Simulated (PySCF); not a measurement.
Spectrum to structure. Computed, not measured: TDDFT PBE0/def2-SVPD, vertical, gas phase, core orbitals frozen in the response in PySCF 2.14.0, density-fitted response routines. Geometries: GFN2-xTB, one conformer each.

```tsv
state	λ (nm)	f
S1	149.8	0.0026
S2	145.9	0.0050
S3	143.9	0.020
S4	142.2	0.019
S5	139.4	0.0087
S6	138.6	0.017
```

Question: Which candidate is it? All have the formula C3H5FO2.
A. `CC(=O)OCF`
B. `OC[C@@H]1O[C@@H]1F`
C. `CO[C@]1(F)CO1`

Answer: C. Its S1, at 8.28 eV, is the highest among the candidates; the nearest of the others has S1 at 7.27 eV. S1 is HOMO→LUMO (91%). Löwdin shares by element: HOMO oxygen 72%, carbon 12% or more (atoms not listed hold the other 16%); LUMO carbon 47%, oxygen 9% or more (atoms not listed hold the other 43%). At the same level the other candidates give, for their lowest levels:
- `CC(=O)OCF`: 209 nm (f 0.001); 159 nm (f 0.014); 155 nm (f 0.123); 146 nm (f 0.019); 144 nm (f 0.001); T1 5.36 eV; HOMO -8.50, LUMO -0.16 eV
- `OC[C@@H]1O[C@@H]1F`: 171 nm (f 0.010); 153 nm (f 0.005); 151 nm (f 0.035); 147 nm (f 0.036); 147 nm (f 0.021); T1 6.91 eV; HOMO -8.26, LUMO 0.57 eV

Conformer computed: `[CH3:1][O:2][C@:3]1([F:4])[CH2:5][O:6]1`: C1–O2–C3–F4 -69°.
Triplets come from the Tamm–Dancoff approximation.

Without π bonds the low states may be Rydberg-like; a valence basis with one diffuse set may place them up to an eV too high.

Cost: 3 timed runs behind this (TDDFT PBE0/def2-SVPD; inputs of 11 atoms) needed 13 to 33 s of wall time each, on one thread of various Arm Neoverse processors. The hosts were shared with other jobs.
